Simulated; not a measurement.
Molecular dynamics of C2H3O

input.yaml

```yaml
crystal:
  periodic: [false, false, false]
  atoms:
    - { symbol: C, position_ang: [-0.536699, 0.059282, -0.482175] }
    - { symbol: C, position_ang: [0.531112, -0.046793, 0.450814] }
    - { symbol: O, position_ang: [1.027482, -1.192971, 0.857624] }
    - { symbol: H, position_ang: [-1.000909, -0.839696, -0.910393] }
    - { symbol: H, position_ang: [-0.925134, 1.036608, -0.798877] }
    - { symbol: H, position_ang: [0.946248, 0.91957, 0.836707] }
magnetization:
  spin_polarized: true
  initial_magnetization: 1
basis:
  gaussian: { orbitals: STO-3G }
hamiltonian:
  xc: b3lyp
  dispersion: d4
md:
  timestep: 0.5
  n_steps: 500
  ensemble: nvt_nose_hoover
  temperature: 700.0
  initial_velocities: maxwell_boltzmann
  seed: 40722
  nose_hoover: { tau: 100.0, chain_length: 1 }
```

Run as:

```bash
$ dft run input.yaml --threads 1 --pin off --max-ram 2048MiB --backend cpu --events-out ev --progress --plain --runs-dir out
```

It starts from a relaxed structure.

Output, in part (step lines, the closing report, with atoms numbered from 0):

```
md step     0: t =     0.00 fs  T =   700.0 K  F+E_penalty+E_count = -4113.17428517 eV  E_kin = 0.361928 eV  conserved = -4112.81235717 eV  (69 SCF iters)
[... lines left out ...]
Total energy: -4112.58924261 eV, -151.1348670528 hartree
Atom 0 at    -0.572123     0.094554    -0.511378 Å, force    -0.855149    -0.433291    -1.955333 eV/Å
Atom 1 at     0.512562    -0.068475     0.414045 Å, force     0.577457     0.380871     1.851885 eV/Å
Atom 2 at     1.077671    -1.216918     0.916652 Å, force    -1.269298     1.913242    -1.531239 eV/Å
Atom 3 at    -0.999620    -0.790337    -1.214916 Å, force     1.137240     2.337068     2.133590 eV/Å
Atom 4 at    -0.985659     1.178505    -0.734857 Å, force     0.948911    -2.471237     0.503588 eV/Å
Atom 5 at     0.852019     0.946456     0.926416 Å, force    -0.539162    -1.726654    -1.002491 eV/Å
Dipole moment:    -0.201587     0.235413    -0.184868 e Å
```

The steps, from the saved trajectory:

```tsv
time (fs)	T (K)	potential energy less start (eV)	conserved less start (meV/atom)
0.0	700	0.000	0.00
8.0	121	0.305	0.80
16.0	417	0.149	0.15
24.0	361	0.182	0.44
32.0	266	0.237	0.62
40.0	483	0.129	0.24
48.0	337	0.211	0.47
56.0	248	0.265	0.47
64.0	532	0.125	0.34
72.0	373	0.222	0.59
80.0	292	0.276	0.52
88.0	584	0.134	0.24
96.0	254	0.324	0.83
104.0	694	0.110	0.15
112.0	328	0.324	0.91
120.0	406	0.301	0.48
128.0	616	0.210	0.34
136.0	492	0.304	1.05
144.0	742	0.201	0.16
152.0	381	0.415	0.98
160.0	588	0.336	0.80
168.0	623	0.349	0.49
176.0	855	0.269	1.08
184.0	671	0.400	0.61
192.0	648	0.443	0.91
200.0	475	0.573	1.39
208.0	1389	0.140	0.21
216.0	492	0.661	1.99
224.0	1183	0.328	0.19
232.0	722	0.616	1.46
240.0	801	0.620	1.60
248.0	1620	0.233	0.26
```

The run went to its last step. The conserved energy stayed within 2.3 meV per atom of its start (net change 1.6 meV per atom), so the integration is sound. A run of 0.25 ps of so small a system gives no equilibrium averages. Limits of this set-up: minimal basis.

The same pairs are bonded in the first frame and the last. Pairs count as bonded within 1.25 times the sum of covalent radii (0.12 Å more for H–H).

Last frame:

```xyz
6
Properties=species:S:1:pos:R:3
C -0.572 0.095 -0.511
C 0.513 -0.069 0.414
O 1.078 -1.217 0.917
H -1.000 -0.790 -1.215
H -0.986 1.179 -0.735
H 0.852 0.947 0.926
```

The run took 6.7 min on 1 CPU thread of a shared host.
